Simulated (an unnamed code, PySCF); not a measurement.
Gas-phase reaction (SMILES): CCCC[C@H](C)Cl [(2S)-2-chlorohexane] + 6 [H][H] (H2) → 6 C (CH4) + Cl (HCl); energy of full hydrogenation.

Each molecule is optimised on its own at B3LYP-D3(BJ)/def2-TZVP (unnamed code), one conformer each, not searched for the lowest. Cores are frozen in the correlated levels unless marked. No spin-orbit coupling. Non-relativistic. CBS marks a two-point X^-3 extrapolation of the correlation energy; Hartree-Fock from the larger set. [CCSD(T)-MP2]/basis is that difference in the basis named. Thermal terms are rigid-rotor harmonic-oscillator values from B3LYP-D3(BJ) frequencies (PySCF) at 298.15 K and 1 atm. 1 Eh = 627.5095 kcal/mol.

| species | E, RI-MP2/CBS(aug-cc-pV(T+d)Z,aug-cc-pV(Q+d)Z)+[CCSD(T)-MP2]/aug-cc-pV(T+d)Z (unnamed code) (Eh) | E, wB97M-V/def2-TZVPD (unnamed code) (Eh) | H - E (Eh) | G - E (Eh) |
|---|---|---|---|---|
| CCCC[C@H](C)Cl | -695.94007 | -696.61540 | 0.18993 | 0.14488 |
| [H][H] (H2) | -1.17524 | -1.16077 | 0.01336 | -0.00144 |
| C (CH4) | -40.46129 | -40.49098 | 0.04840 | 0.02728 |
| Cl (HCl) | -460.37874 | -460.79070 | 0.01000 | -0.01120 |

Problem. Work out ΔE and ΔH, ΔG, ΔS and the equilibrium constant at 298.15 K at the first level, then ΔH at the second.

Solution. 
1. ΔE = [6×(-40.46129) + (-460.37874)] - [(-695.94007) + 6×(-1.17524)] = -0.15497 Eh = -97.2 kcal/mol at RI-MP2/CBS(aug-cc-pV(T+d)Z,aug-cc-pV(Q+d)Z)+[CCSD(T)-MP2]/aug-cc-pV(T+d)Z.
2. The terms H - E add up to 0.03031 Eh, so ΔH = (-0.15497 + (0.03031))×627.5095 = -78.2 kcal/mol.
3. The terms G - E add up to 0.01624 Eh, so ΔG = -87.1 kcal/mol, and ΔS = (0.03031 - (0.01624))×627509.5/298.15 = 29.6 cal/(mol K).
4. log10 K = -ΔG/(RT ln 10) = 63.8, with RT ln 10 = 1.3642 kcal/mol.
5. At wB97M-V/def2-TZVPD the same steps give ΔE = -98.2 and ΔH = -79.2 kcal/mol, a shift of -1.0 from the first level.
6. Tabulated enthalpies of formation (CCCC[C@H](C)Cl -48.8 kcal/mol, CRC Handbook; [H][H] (H2) 0.0 kcal/mol, zero by definition; C (CH4) -17.8 kcal/mol, ATcT 1.112; Cl (HCl) -22.0 kcal/mol, ATcT 1.112) give ΔH = -80.0, so the errors are +1.8 and +0.8 kcal/mol; the tables hold anharmonic motion, scalar relativity, and any other conformers, which both levels lack, and core correlation, which the frozen-core level lacks. G2/97 and CRC values are older and not checked against later work.
